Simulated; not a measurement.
Reaction: C4H8 (2-methylprop-1-ene, SMILES C=C(C)C) → C3H5 (SMILES C=[C]C, doublet) + CH3 (SMILES [CH3], doublet) (the C-C bond breaks)
Each species at its own B3LYP-D3(BJ)/def2-TZVP minimum.

Quantity: bond dissociation energy (0 K, harmonic B3LYP-D3(BJ) zero-point energies), in kcal/mol. Open shells are spin-unrestricted; no spin-orbit coupling. CBS(X,Y): correlation extrapolated as X^-3, Hartree-Fock from the larger set. A bracket is a step between two methods taken in the basis named. The functionals are non-relativistic, so their misses hold any scalar relativity. Double hybrids freeze cores in their MP2 part. '+ core + X2C': CCSD(T) terms for core correlation (cc-pwCVTZ) and scalar relativity (cc-pVTZ-DK). The UHF reference of C3H5 (C=[C]C, doublet) is spin-contaminated (<S^2> up to 0.16 over the pure value in the sets run).

CCSD(T)/CBS(cc-pVTZ,cc-pVQZ) + [CCSDT(Q) - CCSD(T)]/cc-pVDZ + core + X2C gives 97.6 kcal/mol.

Problem. How far off this value is PBE/def2-TZVPD, in which direction, and which of these levels come nearer: r2SCAN/def2-TZVPD, B3LYP/def2-TZVPD, PBE0/def2-TZVPD, B2PLYP/def2-TZVPD, CCSD(T)/CBS(cc-pVTZ,cc-pVQZ) + core + X2C?

Solution. PBE gives 93.1 kcal/mol, 4.5 kcal/mol below it. Differences of the others: r2SCAN/def2-TZVPD -10.0; B3LYP/def2-TZVPD -8.7; PBE0/def2-TZVPD -4.6; B2PLYP/def2-TZVPD -4.6; CCSD(T)/CBS(cc-pVTZ,cc-pVQZ) + core + X2C 0.4 kcal/mol. Nearer than PBE: CCSD(T)/CBS(cc-pVTZ,cc-pVQZ) + core + X2C.
